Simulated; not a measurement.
Si (SMILES [Si]), triplet. Base run: the program with PBE/aug-cc-pVDZ.

The input:
Input:
```yaml
crystal:
  periodic: [false, false, false]
  atoms:
    - {symbol: Si, position_ang: [0.00000000, 0.00000000, 0.00000000]}
basis:
  gaussian:
    orbitals: aug-cc-pVDZ
hamiltonian:
  xc: pbe
magnetization: {spin_polarized: true, initial_magnetization: 2}
```

Variants of this job, named by their change:

```json
[
 {"change": "base", "ΔE vs base (kcal/mol)": "0.000", "<S^2>": "2.004"},
 {"change": "charge = 1; multiplicity = 4", "ΔE vs base (kcal/mol)": "(withheld)", "<S^2>": "(withheld)"},
 {"change": "charge = 0; multiplicity = 7", "ΔE vs base (kcal/mol)": "2584.8", "<S^2>": "12.000"},
 {"change": "charge = 2; multiplicity = 3", "ΔE vs base (kcal/mol)": "715.1", "<S^2>": "2.000"},
 {"change": "reference = restricted open-shell", "ΔE vs base (kcal/mol)": "0.603", "<S^2>": "2.000"},
 {"change": "charge = 2; multiplicity = 3; reference = restricted open-shell", "ΔE vs base (kcal/mol)": "715.1", "<S^2>": "2.000"},
 {"change": "charge = 1; multiplicity = 2", "ΔE vs base (kcal/mol)": "189.3", "<S^2>": "0.754"},
 {"change": "charge = 0; multiplicity = 5", "ΔE vs base (kcal/mol)": "(withheld)", "<S^2>": "(withheld)"},
 {"change": "charge = 0; multiplicity = 7; reference = restricted open-shell", "ΔE vs base (kcal/mol)": "2584.8", "<S^2>": "12.000"},
 {"change": "charge = -1; multiplicity = 2", "ΔE vs base (kcal/mol)": "-24.25", "<S^2>": "1.761"},
 {"change": "charge = 0; multiplicity = 1", "ΔE vs base (kcal/mol)": "(withheld)", "<S^2>": "(withheld)"}
]
```

Question: Some entries are withheld; supply them.

Answer: 
- charge = 1; multiplicity = 4, ΔE vs base (kcal/mol): 309.9
- charge = 1; multiplicity = 4, <S^2>: 3.750
- charge = 0; multiplicity = 5, ΔE vs base (kcal/mol): 97.0
- charge = 0; multiplicity = 5, <S^2>: 6.000
- charge = 0; multiplicity = 1, ΔE vs base (kcal/mol): 29.33
- charge = 0; multiplicity = 1, <S^2>: 0.000

All states are at the same geometry, so the differences are vertical. The singlet is the closed-shell solution: one determinant does not describe the atom's lowest singlet (¹D), and a broken-symmetry solution would lie lower. Four valence electrons allow at most a quintet, so the septet has a hole in the core, hence its very high energy. Another spin state of an ion may lie lower. Anions depend strongly on diffuse functions, and one that lies above the neutral species isn't bound at this level. A row whose <S^2> is well above S(S+1) is a mixture of spin states.
